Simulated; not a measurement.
# Si₃H+ (quintet): trial inputs and their diagnosis

4 inputs are run for Si₃H+ (quintet) as typed; the log has to tell whether the result can be used and what must change.

Method: the settings change from run to run; program: unnamed code, Gaussian basis.

33 further runs of the same task are left out: 23 that didn't finish, 10 set aside as unsound or not needed.

### 1 The geometry

The geometry is a PBE0/def2-TZVP stationary point (not a proven minimum) of the parent state, kept for this charge and spin.

4 atoms, charge 1, spin multiplicity 5.

Atoms are counted from 1 here; the program's logs count them from 0.

Bond lengths: Si1–Si2 2.280 Å, Si2–Si3 2.280 Å, Si2–H4 1.550 Å. Angles: Si1–Si2–Si3 164.3°, Si1–Si2–H4 82.1°, Si3–Si2–H4 82.1°.

### 2 Try 1

Input file in.yaml:

```yaml
crystal:
  periodic: [false, false, false]
  atoms:
    - {symbol: Si, position_ang: [0.000000, 0.088052, 2.258518]}
    - {symbol: Si, position_ang: [0.000000, -0.223700, 0.000000]}
    - {symbol: Si, position_ang: [0.000000, 0.088052, -2.258518]}
    - {symbol: H, position_ang: [0.000000, 1.326212, 0.000000]}
basis:
  gaussian: {orbitals: STO-3G}
total_charge: 1
magnetization: {spin_polarized: false, initial_magnetization: 4}
hamiltonian: {xc: pbe0}
correlation: {method: sc_nevpt2, electrons: outside_noble_gas, active_space: {window: {electrons: 6, orbitals: 6}}}
```

Command:

```sh
$ dft run in.yaml --threads 1 --pin off --events-out ev --progress --plain --max-ram 2393MiB
```

The log of the run:

```text
Error: invalid value for `correlation.active_space`: it starts from restricted Hartree–Fock orbitals; set hamiltonian.xc: hf without magnetization.spin_polarized
```

Run time: 0.06 s. Hardware: 1 thread of AMD EPYC, shared host.

What is wrong: The run was refused. An active space is asked on a functional's orbitals. To mend it, start from Hartree-Fock.

### 3 Try 2

Input file in.yaml:

```yaml
crystal:
  periodic: [false, false, false]
  atoms:
    - {symbol: Si, position_ang: [0.000000, 0.088052, 2.258518]}
    - {symbol: Si, position_ang: [0.000000, -0.223700, 0.000000]}
    - {symbol: Si, position_ang: [0.000000, 0.088052, -2.258518]}
    - {symbol: H, position_ang: [0.000000, 1.326212, 0.000000]}
basis:
  gaussian: {orbitals: STO-3G}
total_charge: 1
magnetization: {spin_polarized: false, initial_magnetization: 4}
correlation: {method: mp2, electrons: valence}
frozen_core: true
```

The command is unchanged.

The log of the run:

```text
Error: YAML parse error: error: line 13 column 1: unknown field `frozen_core`, expected one of crystal, accuracy, basis, kpoints, hamiltonian, magnetization, projection, total_charge, correlation, batch, efield, external_charges, scf, relax, neb, saddle, md, ramp, phonons, dielectric, real_time, elastic, magnetic_configurations, gw, evaluate, workflow, output, checkpoint, execution
  --> <input>:13:1
   |
11 | magnetization: {spin_polarized: false, initial_magnetization: 4}
12 | correlation: {method: mp2, electrons: valence}
13 | frozen_core: true
   | ^ unknown field `frozen_core`, expected one of crystal, accuracy, basis, kpoints, hamiltonian, magnetization, projection, total_charge, correlation, batch, efield, external_charges, scf, relax, neb, saddle, md, ramp, phonons, dielectric, real_time, elastic, magnetic_configurations, gw, evaluate, workflow, output, checkpoint, execution
```

Wall time 0.03 s (1 thread of AMD EPYC, shared host).

What is wrong: The run was refused. The input holds a key that the program doesn't read here. To mend it, remove it or spell it as the reference does.

(Part 1 of 3 ends here.)
